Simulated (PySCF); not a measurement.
Gas-phase reaction: 3 (CH3)2SiF2 + 3 CF = 3 SiH4 + 3 CF3 + 2 C3H3 (propargyl)

Energies from PySCF (xtb for GFN2), thermal terms from the rigid-rotor harmonic-oscillator model, ideal gas at 1 bar. † marks an energy on the PBE0/def2-TZVP geometry and frequencies; other levels use their own. 6-31G* has spherical d functions here. Open shells (unrestricted): CF (multiplicity 2), CF3 (multiplicity 2), C3H3 (propargyl) (multiplicity 2); the rest are closed-shell singlets. GFN2 has no spin-polarisation term. Spin-orbit splitting is ignored; it lowers the true energy and changes the entropy of CF. B3LYP is the form with VWN-RPA correlation. Warning, spin contamination: C3H3 (propargyl) (HF/6-31G*).

PBE/def2-SVP gives ΔH°(298 K) = 1045 kJ.

Question: What do GFN2-xTB, B3LYP/def2-TZVP†, HF/6-31G* give?

Answer: GFN2-xTB: 578 kJ; B3LYP/def2-TZVP†: 1278 kJ; HF/6-31G*: 1239 kJ. For scale, ΔH°(298 K) is 1045 kJ at this level, 1409 kJ at ωB97M-V/def2-TZVP†, and runs from 578 to 1489 kJ over the 19 levels computed († marks an energy on the PBE0/def2-TZVP geometry).
